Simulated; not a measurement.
The input, for the program:

```yaml
crystal:
  periodic: [false, false, false]
  atoms:
    - {symbol: O, position_ang: [0.000000, 0.000000, 0.000000]}
    - {symbol: P, position_ang: [0.000000, 0.000000, 3.720000]}
basis:
  gaussian: {orbitals: 6-31G}
magnetization: {spin_polarized: true, initial_magnetization: 3}
hamiltonian: {xc: hf}
output: {orbitals: {seedname: orbitals}}
```

```sh
$ dft run in.yaml --threads 1 --pin off --events-out ev --progress --plain --max-ram 2393MiB
```

The program prints:

```
216 factors; integrals over basis functions are off by at most 2.0e-4 eV
mean field evaluation 1: about -11296.0171 eV, gradient 2.1e1 eV
mean field evaluation 2: about -11296.0228 eV, gradient 2.1e1 eV
mean field evaluation 4: about -11297.6687 eV, gradient 1.4e1 eV
mean field evaluation 8: about -11304.2005 eV, gradient 9.7e-1 eV
mean field evaluation 16: about -11304.2201 eV, gradient 7.1e-6 eV
mean field evaluation 32: about -11304.2197 eV, gradient 2.5e-1 eV
mean field evaluation 64: about -11304.3221 eV, gradient 1.3e-2 eV
mean field evaluation 96: about -11304.3161 eV, gradient 1.4e-2 eV
mean field evaluation 128: about -11304.3013 eV, gradient 6.1e-2 eV
mean field evaluation 160: about -11303.9238 eV, gradient 5.4e0 eV
mean field evaluation 192: about -11304.1976 eV, gradient 2.0e-2 eV
mean field evaluation 224: about -11304.1714 eV, gradient 1.9e0 eV
mean field evaluation 256: about -11302.9447 eV, gradient 1.5e-1 eV
mean field evaluation 288: about -11304.2200 eV, gradient 1.4e-1 eV
mean field -11304.32213088 eV, -415.4261759650 hartree, gradient 1.1e-6 eV, S^2 4.745434; 7 other end points of the search recorded, 0 dependent functions left out
reference -11304.32213088 eV, -415.4261759650 hartree; 13, 10 occupied and 9, 12 virtual orbitals, 216 factors
Total energy: -11304.32213088 eV, -415.4261759650 hartree
```

Ran on 1 thread of Arm Neoverse V1, shared host: 0.54 s wall, 0.06 GiB peak host memory.
